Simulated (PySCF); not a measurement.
Constitutional and geometric isomers with formula C4H8. Gas-phase values, no solvent. One relaxed conformer stands for each flexible species; it need not be the lowest. Strings in code marks are SMILES.

The dipole moment from two functionals at the same geometries (CAM-B3LYP-D3(BJ)/def2-TZVP), both in PySCF: PBE-D3(BJ)/def2-TZVP and TPSSh-D3(BJ)/def2-TZVP. 

| species | PBE-D3(BJ)/def2-TZVP (D) |
|---|---|
| `CC1CC1` | 0.14 |
| `C=C(C)C` | 0.58 |
| `C(=C\C)/C` | 0.00 |
| `C/C=C\C` | 0.24 |

**Question.** What does TPSSh-D3(BJ)/def2-TZVP give for each?

**Answer.** 
- `CC1CC1`: 0.13
- `C=C(C)C`: 0.54
- `C(=C\C)/C`: 0.00
- `C/C=C\C`: 0.23
Over these rows, drawn at random from the members with no instability flagged (it was tested for open shells, ions and some series alone), PBE minus TPSSh-D3(BJ): mean +0.02 D, from 0.00 D to +0.04 D.
